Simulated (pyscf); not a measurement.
AsH₃ (SMILES [AsH3]) + AlH (SMILES [AlH]) [singlet] → H₂Al–AsH₂ (SMILES [AlH2][AsH2]), an insertion (singlet surface; As–H broken, Al–As, Al–H formed). Optimised with ωB97X-D3(BJ)/def2-SVP in PySCF. MP2 and CC: frozen core, UHF for open shells. ΔMP2 is the change of the MP2 total energy from the triple- to the quadruple-zeta basis. Energies in eV from the separated reactants.

Small-basis levels: PySCF, no dispersion term, spherical d functions. 

Q: In single points B3LYP/6-31G*+LANL2DZ puts the saddle at 0.77 eV and the reaction energy at -1.68 eV. Should these be trusted to within a few kcal/mol? Compare with CCSD(T)/def2-TZVPP + ΔMP2(QZVPP).

A: CCSD(T)/def2-TZVPP + ΔMP2(QZVPP) gives ΔE‡ = 0.69 eV and ΔE = -1.77 eV. B3LYP/6-31G*+LANL2DZ lies 0.08 eV over it in the barrier and 0.09 eV over it in the reaction energy, so on this step it holds to within 0.13 eV. CCSD(T)/def2-TZVPP + ΔMP2(QZVPP) has limits of its own. On the reactant side the descent ends in an adduct with a Al–As contact, 0.45 eV under the separated species and 1.13 eV under the saddle at ωB97X-D3(BJ)/def2-TZVP. What is counted as formed (Al–As) is already present as a longer contact in the reactant adduct; forming that adduct is a step of its own. The same reactants can also swap hydrogen atoms over a lower saddle, which only gives AsH₃ + AlH [singlet] back (barrier +0.59 eV at ωB97M-D3(BJ), against +0.90 eV here). This is the saddle that the search found; another between the same sides may lie lower. The closed-shell reference of the saddle is unstable to symmetry breaking; treat the single-reference barriers with care. The CCSD(T) − MP2 part came from the unnamed code, without density fitting, on the same reference. The frozen core leaves the outer d or s,p core shells of the metals and heavy elements correlated in the MP2 and CC values, and def2-TZVPP describes them poorly, which can shift differences by a few kcal/mol. In the def2 sets elements up to Kr have no core potential.
